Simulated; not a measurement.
C$_{4}$H$_{5}$FO, SMILES `COC1(F)C=C1` from Hartree–Fock to CCSD(T)

```xyz
11

C    -0.966    1.043    0.989
O    -0.084    1.019   -0.116
C     0.651   -0.127   -0.207
F     1.531   -0.190    0.860
C     1.050   -0.687   -1.479
C     0.187   -1.381   -0.786
H    -0.419    1.021    1.935
H    -1.661    0.196    0.954
H    -1.531    1.972    0.919
H     1.657   -0.594   -2.365
H    -0.414   -2.273   -0.706
```

The species carries charge 0 and has multiplicity 1. The structure was optimised at the PBE0-D4/def2-TZVP level. It is one conformer, not always the lowest. Frozen core, restricted reference, the Gaussian-basis code of the program. CBS rows extrapolate triple and quadruple zeta; past MP2 they add the triple-zeta difference.

```json
{"basis": "def2-TZVPP", "HF (Eh)": "-328.71016", "MP2 corr.": "-1.12292"}
{"basis": "def2-QZVPP", "HF (Eh)": "-328.72474", "MP2 corr.": "-1.20787"}
```

(1) Estimate the CCSD correlation energy and the (T) correction in each basis where they were run (hartree).

Results:

(1) 
```
     basis  CCSD corr.       (T)
def2-TZVPP    -1.14907  -0.04764
 CBS(def2)    -1.29695     as TZ
```

Wall-clock times of runs on this molecule (11 atoms): PBE0-D4/def2-TZVPP single point, 2.6 s; PBE0-D4/def2-TZVP relaxation, 25 s; MP2/def2-QZVPP single point, 28 s; CCSD(T)/def2-TZVPP single point, 3.7 min. They ran on 4 threads of Arm Neoverse V2. The hosts were shared, so the times are rough. The program was a development build.
